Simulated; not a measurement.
Input file for the program: U-PBE/cc-pVTZ on BF3 (SMILES FB(F)F), a point of a bond scan (R = 1.316 Å).

Input:
```yaml
crystal:
  periodic: [false, false, false]
  atoms:
    - {symbol: F, position_ang: [1.18119343, -0.57672261, 0.05549553]}
    - {symbol: B, position_ang: [0.00000000, 0.00000000, -0.00000000]}
    - {symbol: F, position_ang: [-1.08952367, -0.73571051, -0.05074311]}
    - {symbol: F, position_ang: [-0.09166976, 1.31243313, -0.00475242]}
basis:
  gaussian:
    orbitals: cc-pVTZ
hamiltonian:
  xc: {name: PBE}
magnetization: {spin_polarized: true, initial_magnetization: 0}
```

Program output:

```
WARN dft: RAYON_NUM_THREADS=2 ignored (pool sized by the plan → 2); use --threads N
Functional definition: PBE
integrals: 0.03 GiB planned
650 factors; their error is unknown
mean field: 0.35 GiB planned
mean field evaluation 1: about -8823.6185 eV, gradient 3.4e1 eV
mean field evaluation 2: about -8817.7885 eV, gradient 5.9e1 eV
mean field evaluation 4: about -8826.4904 eV, gradient 3.5e-1 eV
mean field evaluation 8: about -8826.4598 eV, gradient 3.1e-3 eV
mean field -8826.45980138 eV, -324.3664149113 hartree, gradient 1.2e-5 eV, S^2 0.000000; 0 other end points of the search recorded, 0 dependent functions left out
reference -8826.45983150 eV, -324.3664160183 hartree; 16, 16 occupied and 104, 104 virtual orbitals, 650 factors
Total energy: -8826.45983150 eV, -324.3664160183 hartree
```

The run converged.

Cost: roughly 1.3 core-seconds.
